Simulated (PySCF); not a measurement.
Compound: C3H8S.
Z-matrix (Å and degrees, PBE0-D3(BJ)/def2-SVP geometry), rows numbered from 1:
```
C 
C   1  1.5201
C   2  1.5203  1  112.78
S   2  1.8321  1  111.87  3   127.18
H   1  1.1025  2  110.64  3    57.96
H   1  1.1025  2  110.71  3   -61.17
H   1  1.0988  2  111.34  3   178.80
H   2  1.1037  1  108.87  3  -120.94
H   3  1.1024  2  110.73  1    61.44
H   3  1.0989  2  111.31  1  -178.44
H   3  1.1027  2  110.59  1   -57.79
H   4  1.3523  2   96.09  1   -63.53
```

Computed with delta-SCF UKS SCAN, pcX-2 on the ionised atom, pcseg-1 elsewhere, spin-free X2C in PySCF 2.14.0. Each 1s hole has a ground state of its own, since the core basis sits on the ionised atom alone.

```tsv
ionised atom	basis functions	E(ground) (Eh)	E(ionised) (Eh)
C1	131	-518.29517	-507.60896
C2	131	-518.29732	-507.58685
S4	142	-518.42933	-427.40117
```

Task: What are the 1s binding energies?

Result: E(ionised) − E(ground), at 27.2114 eV a hartree:

```tsv
atom	environment	difference (Eh)	binding energy (eV)
C1	methyl carbon	10.68621	290.79
C2	sp3 carbon bound to sulfur	10.71047	291.45
S4	thiol sulfur	91.02816	2477.00
```

Task: How much do the ground-state energies differ, and what would follow from using one of them for all holes?

Result: They run from -518.4293 Eh (core basis on S4) to -518.2952 Eh (on C1), 0.1341 Eh or 3.65 eV apart, though the state is the same; only basis and grid differ. Pairing the ion of C1 with the ground state of S4 would put its binding energy 3.65 eV too high.

Only 1s holes are shown. The first atom of each set that the bonding makes equivalent was ionised and stands for the set. The structure is a single PBE0-D3(BJ)/def2-SVP conformer in the gas phase; no vibrational or solvent corrections.

On an Arm Neoverse V1 with one thread, no GPU, shared host with 32 logical CPUs at a one-minute load of 9.7, this took 21 s and 0.43 GiB of memory at its peak.
